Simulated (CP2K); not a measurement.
**PM3 run of C3H4F2 (SMILES C/C(F)=C/F)**

Aim: the vertical singlet–triplet gap of C3H4F2 at PM3, from 2 runs. 

The results are computed with CP2K 2026.2.

4 further runs of the same task are left out: 2 that didn't finish, 2 set aside as unsound or not needed.

**1. The structure to begin with**

The species is C3H4F2 (9 atoms), meant as a singlet with charge 0. As SMILES, `C/C(F)=C/F`. Geometry: relaxed at PBE0-D4/def2-TZVP.

Bond lengths: C1–C2 1.478 Å, C2–F3 1.339 Å, C2–C4 1.324 Å, C4–F5 1.333 Å, C1–H6 1.093 Å, C1–H7 1.093 Å, C1–H8 1.090 Å, C4–H9 1.081 Å. Some angles: C1–C2–F3 114.4°, C1–C2–C4 126.0°, F3–C2–C4 119.7°, C2–C4–F5 122.3°, C2–C1–H6 110.5°, C2–C1–H7 110.5°, C2–C1–H8 110.6°, C2–C4–H9 123.1°, F5–C4–H9 114.6°, H6–C1–H7 107.8°.

**2. A single-point energy at PM3**

calc.inp reads:

```
&global
  project_name calc
  run_type ENERGY
  print_level MEDIUM
&end

&force_eval
  method Quickstep
  &dft
    &qs
      method PM3
      eps_default 1.0E-10
      &se
        &coulomb
          cutoff [angstrom] 50
          rc_range [angstrom] 0
        &end
        &exchange
          cutoff [angstrom] 50
          rc_range [angstrom] 0
        &end
      &end
    &end
    &poisson
      periodic NONE
      poisson_solver ANALYTIC
    &end
    # SCF settings
    &scf
      scf_guess ATOMIC
      eps_scf 1.0E-07
      max_scf 80
      added_mos 4
      &diagonalization
        algorithm STANDARD
      &end
      &mixing
        method DIRECT_P_MIXING
        alpha 0.4
      &end
    &end
    # extra output
    &print
      &moments
        periodic F
        reference COM
        max_moment 1
      &end
      &mo ON
        energies T
        occupation_numbers T
        ndigits 6
        &each
          qs_scf 0
        &end
        add_last NUMERIC
      &end
      &hirshfeld OFF
      &end
    &end
  &end
  # atoms, cell and kinds
  &subsys
    # vacuum box
    &cell
      abc 11.3 10.5 10.8
      periodic NONE
    &end
    &coord
      C      6.675150     4.746550     6.156000
      C      6.027950     5.587050     5.127200
      F      6.882850     6.247150     4.335100
      C      4.724250     5.725450     4.944100
      F      4.218550     6.506550     3.989000
      H      7.314850     3.993450     5.687900
      H      7.301750     5.357950     6.811000
      H      5.925850     4.239250     6.763600
      H      3.985150     5.219650     5.549900
    &end
  &end
&end
```

Command:

```
$ OMP_NUM_THREADS=1 cp2k.psmp -i calc.inp -o calc.out
```

Standard output:

```text
CP2K| version string:                                       CP2K version 2026.2
 CP2K| Input file name                                                  calc.inp

 GLOBAL| Basis set file name                                           BASIS_SET
 GLOBAL| Potential file name                                           POTENTIAL
 GLOBAL| Coordinate file name                                      __STD_INPUT__
 GLOBAL| Method name                                                        CP2K
 GLOBAL| Project name                                                       calc
 GLOBAL| Run type                                                         ENERGY
 GLOBAL| FFT library                                                       FFTW3
 GLOBAL| Diagonalization library                                       ScaLAPACK
 GLOBAL| Global print level                                               MEDIUM
 GLOBAL| Total number of message passing processes                             1
 GLOBAL| Number of threads for this process                                    1
 GLOBAL| CPU model name                                                  UNKNOWN

 CELL| Volume [angstrom^3]:                                          1281.420000
 CELL| Vector a [angstrom]:      11.300     0.000     0.000   |a| =    11.300000
 CELL| Vector b [angstrom]:       0.000    10.500     0.000   |b| =    10.500000
 CELL| Vector c [angstrom]:       0.000     0.000    10.800   |c| =    10.800000
 CELL| Angle (b,c), alpha [degree]:                                    90.000000
 CELL| Angle (a,c), beta  [degree]:                                    90.000000
 CELL| Angle (a,b), gamma [degree]:                                    90.000000
 CELL| Numerically orthorhombic:                                             YES
 CELL| Periodicity                                                          NONE

 GENERATE|  Preliminary Number of Bonds generated:                             0
 GENERATE|  Achieved consistency in connectivity generation.

                                   2008 - 2015

 SEMIEMPIRICAL|                             Coulomb Integral cutoff/taper values
 SEMIEMPIRICAL| Cutoff [a.u.]                                             94.486
 SEMIEMPIRICAL| Taper  [a.u.]                                             94.486
 SEMIEMPIRICAL| Range  [a.u.]                                              0.000

 SEMIEMPIRICAL|                            Exchange Integral cutoff/taper values
 SEMIEMPIRICAL| Cutoff [a.u.]                                             94.486
 SEMIEMPIRICAL| Taper  [a.u.]                                             94.486
 SEMIEMPIRICAL| Range  [a.u.]                                              0.000

 ATOMIC KIND INFORMATION

  1. Atomic kind: C                                     Number of atoms:       3

     Orbital Basis Set                                             Carbon_STO-6G

       Number of orbital shell sets:                                           2
       Number of orbital shells:                                               2
       Number of primitive Cartesian functions:                               12
       Number of Cartesian basis functions:                                    4
       Number of spherical basis functions:                                    4
       Norm type:                                                              2

     AE Potential information for                                         Carbon
       Gaussian exponent of the core charge distribution:               3.373250
       Electronic configuration (s p d ...):                       2   2   0   0

  2. Atomic kind: F                                     Number of atoms:       2

     Orbital Basis Set                                           Fluorine_STO-6G

       Number of orbital shell sets:                                           2
       Number of orbital shells:                                               2
       Number of primitive Cartesian functions:                               12
       Number of Cartesian basis functions:                                    4
       Number of spherical basis functions:                                    4
       Norm type:                                                              2

     AE Potential information for                                       Fluorine
       Gaussian exponent of the core charge distribution:               3.858025
       Electronic configuration (s p d ...):                       2   5   0   0

  3. Atomic kind: H                                     Number of atoms:       4

     Orbital Basis Set                                           Hydrogen_STO-6G

       Number of orbital shell sets:                                           1
       Number of orbital shells:                                               1
       Number of primitive Cartesian functions:                                6
       Number of Cartesian basis functions:                                    1
       Number of spherical basis functions:                                    1
       Norm type:                                                              2

     AE Potential information for                                       Hydrogen
       Gaussian exponent of the core charge distribution:              12.500000
       Electronic configuration (s p d ...):                       1   0   0   0

 MOLECULE KIND INFORMATION

 All atoms are their own molecule, skipping detailed information

 TOTAL NUMBERS AND MAXIMUM NUMBERS

  Total number of            - Atomic kinds:                                   3
                             - Atoms:                                          9
                             - Shell sets:                                    14
                             - Shells:                                        14
                             - Primitive Cartesian functions:                 84
                             - Cartesian basis functions:                     24
                             - Spherical basis functions:                     24

  Maximum angular momentum of the orbital basis functions:                     1

 MODULE QUICKSTEP: ATOMIC COORDINATES IN ANGSTROM

   Atom Kind Element         X             Y             Z       Z(eff)     Mass
      1    1 C     6      6.675150      4.746550      6.156000   4.0000  12.0107
      2    1 C     6      6.027950      5.587050      5.127200   4.0000  12.0107
      3    2 F     9      6.882850      6.247150      4.335100   7.0000  18.9984
      4    1 C     6      4.724250      5.725450      4.944100   4.0000  12.0107
      5    2 F     9      4.218550      6.506550      3.989000   7.0000  18.9984
      6    3 H     1      7.314850      3.993450      5.687900   1.0000   1.0079
      7    3 H     1      7.301750      5.357950      6.811000   1.0000   1.0079
      8    3 H     1      5.925850      4.239250      6.763600   1.0000   1.0079
      9    3 H     1      3.985150      5.219650      5.549900   1.0000   1.0079

 SCF PARAMETERS         Density guess:                                    ATOMIC
                        --------------------------------------------------------
                        max_scf:                                              80
                        max_scf_history:                                       0
                        max_diis:                                              4
                        --------------------------------------------------------
                        eps_scf:                                        1.00E-07
                        eps_scf_history:                                0.00E+00
                        eps_diis:                                       1.00E-01
                        eps_eigval:                                     1.00E-05
                        --------------------------------------------------------
                        level_shift [a.u.]:                             0.000000
                        added MOs                                         4    0
                        --------------------------------------------------------
                        Mixing method:                           DIRECT_P_MIXING
                        --------------------------------------------------------
                        No outer SCF

 PW_GRID| Information for grid number                                          1
 PW_GRID| Cutoff [a.u.]                                                      1.0
 PW_GRID| spherical cutoff:                                                   NO
 PW_GRID|   Bounds   1             -4       4                Points:           9
 PW_GRID|   Bounds   2             -4       4                Points:           9
 PW_GRID|   Bounds   3             -4       4                Points:           9
 PW_GRID| Volume element (a.u.^3)   11.86         Volume (a.u.^3)      8647.4509
 PW_GRID| Grid span                                                    FULLSPACE

 POISSON| Solver                                                        ANALYTIC
 POISSON| Periodicity                                                       NONE

 Extrapolation method: initial_guess

 Number of electrons:                                                         30
 Number of occupied orbitals:                                                 15
 Number of molecular orbitals:                                                19

 Number of orbital functions:                                                 24
 Number of independent orbital functions:                                     24

 SCF WAVEFUNCTION OPTIMIZATION

  Step     Update method      Time    Convergence         Total energy    Change
  ------------------------------------------------------------------------------
     1 P_Mix/Diag. 0.40E+00    0.0     0.67724092       -41.4675001023 -4.15E+01
     2 P_Mix/Diag. 0.40E+00    0.0     0.38876928       -43.4948517709 -2.03E+00
     3 P_Mix/Diag. 0.40E+00    0.0     0.22246966       -44.9883665019 -1.49E+00
     4 P_Mix/Diag. 0.40E+00    0.0     0.13442649       -45.9938440047 -1.01E+00
     5 P_Mix/Diag. 0.40E+00    0.0     0.08536135       -46.6400700115 -6.46E-01
     6 DIIS/Diag.  0.76E-02    0.0     0.06326973       -47.0447778859 -4.05E-01
     7 DIIS/Diag.  0.11E-02    0.0     0.00421047       -47.6812600887 -6.36E-01
     8 DIIS/Diag.  0.16E-02    0.0     0.00559834       -47.6812516239  8.46E-06
     9 DIIS/Diag.  0.20E-02    0.0     0.00255406       -47.6812389751  1.26E-05
    10 DIIS/Diag.  0.36E-03    0.0     0.00055567       -47.6812745646 -3.56E-05
    11 DIIS/Diag.  0.27E-04    0.0     0.00006044       -47.6812763129 -1.75E-06
    12 DIIS/Diag.  0.93E-05    0.0     0.00002662       -47.6812763274 -1.45E-08
    13 DIIS/Diag.  0.19E-05    0.0     0.00000379       -47.6812763292 -1.79E-09
    14 DIIS/Diag.  0.42E-06    0.0     0.00000111       -47.6812763293 -7.13E-11
    15 DIIS/Diag.  0.86E-07    0.0     0.00000007       -47.6812763293 -2.04E-12

  *** SCF run converged in    15 steps ***

  Core-core repulsion energy [eV]:                           2175.22018243510593
  Core Hamiltonian energy [eV]:                             -2152.74530607522456
  Two-electron integral energy [eV]:                        -2639.89677865334079
  Electronic energy [eV]:                                   -3472.69369540189473

  Total energy [eV]:                                        -1297.47351296678880

  Atomic reference energy [eV]:                              1293.92456780766656
  Heat of formation [kcal/mol]:                               -81.84062607894124

 MO| EIGENVALUES AND OCCUPATION NUMBERS
 MO|
 MO|  Index      Eigenvalue [a.u.]        Eigenvalue [eV]             Occupation
 MO|      1              -1.337554             -36.396687               2.000000
 MO|      2              -1.072135             -29.174269               2.000000
 MO|      3              -0.922267             -25.096167               2.000000
 MO|      4              -0.822044             -22.368942               2.000000
 MO|      5              -0.709861             -19.316295               2.000000
 MO|      6              -0.683385             -18.595843               2.000000
 MO|      7              -0.671155             -18.263052               2.000000
 MO|      8              -0.662894             -18.038264               2.000000
 MO|      9              -0.628995             -17.115822               2.000000
 MO|     10              -0.628852             -17.111929               2.000000
 MO|     11              -0.546072             -14.859386               2.000000
 MO|     12              -0.533370             -14.513733               2.000000
 MO|     13              -0.518171             -14.100140               2.000000
 MO|     14              -0.513311             -13.967892               2.000000
 MO|     15              -0.379181             -10.318047               2.000000
 MO|     16               0.011849               0.322420               0.000000
 MO|     17               0.070414               1.916059               0.000000
 MO|     18               0.096882               2.636299               0.000000
 MO|     19               0.112564               3.063016               0.000000
 MO| Sum:                                                              30.000000
 MO| E(Fermi):           -0.379181 a.u.        -10.318047 eV
 MO| Band gap:            0.391030 a.u.         10.640467 eV

 POPULATION ANALYSIS

  # Atom   Element   Kind        Atomic population                    Net charge
       1      C         1                 4.074963                     -0.074963
       2      C         1                 4.015579                     -0.015579
       4      C         1                 4.044154                     -0.044154
       3      F         2                 7.088879                     -0.088879
       5      F         2                 7.083537                     -0.083537
       6      H         3                 0.936500                      0.063500
       7      H         3                 0.936497                      0.063503
       8      H         3                 0.945174                      0.054826
       9      H         3                 0.874717                      0.125283
 # Total charge                          30.000000                     -0.000000

 SE_DIPOLE| Dipole type                                             non-periodic
 SE_DIPOLE| Moment [a.u.]           0.04886410       0.65775831      -0.79858908
 SE_DIPOLE| Moment [Debye]          0.12420014       1.67185470      -2.02981078
 SE_DIPOLE| Derivative [a.u.]       0.00000000       0.00000000       0.00000000

 ENERGY| Total FORCE_EVAL ( QS ) energy [hartree]            -47.681276329288053

 MEMORY| Estimated peak process memory [MiB]                                 138

 -------------------------------------------------------------------------------
 ----                             MULTIGRID INFO                            ----
 -------------------------------------------------------------------------------
 total grid count     :           930              cutoff [a.u.]            1.00

 -------------------------------------------------------------------------------
 -                                                                             -
 -                                T I M I N G                                  -
 -                                                                             -
 -------------------------------------------------------------------------------
 SUBROUTINE                       CALLS  ASD         SELF TIME        TOTAL TIME
                                MAXIMUM       AVERAGE  MAXIMUM  AVERAGE  MAXIMUM
 CP2K                                 1  1.0    0.002    0.002    0.022    0.022
 qs_energies                          1  2.0    0.000    0.000    0.016    0.016
 scf_env_do_scf                       1  3.0    0.000    0.000    0.015    0.015
 scf_env_do_scf_inner_loop           15  4.0    0.000    0.000    0.015    0.015
 qs_scf_new_mos                      15  5.0    0.000    0.000    0.011    0.011
 calculate_dm_sparse                 15  6.0    0.000    0.000    0.007    0.007
 cp_dbcsr_plus_fm_fm_t               15  7.0    0.000    0.000    0.007    0.007
 dbcsr_multiply_generic              15  8.0    0.000    0.000    0.005    0.005
 qs_ks_update_qs_env                 15  5.0    0.000    0.000    0.003    0.003
 rebuild_ks_matrix                   15  6.0    0.000    0.000    0.003    0.003
 build_se_fock_matrix                15  7.0    0.000    0.000    0.003    0.003
 make_m2s                            30  9.0    0.000    0.000    0.003    0.003
 build_fock_matrix_coulomb           15  8.0    0.001    0.001    0.002    0.002
 qs_init_subsys                       1  2.0    0.000    0.000    0.002    0.002
 dbcsr_finalize                     268 10.1    0.001    0.001    0.002    0.002
 -------------------------------------------------------------------------------

 -------------------------------------------------------------------------------
```

Run time: 0.2 s. Hardware: 1 thread of Arm Neoverse V2, shared host.

[end of part 1 of 2]
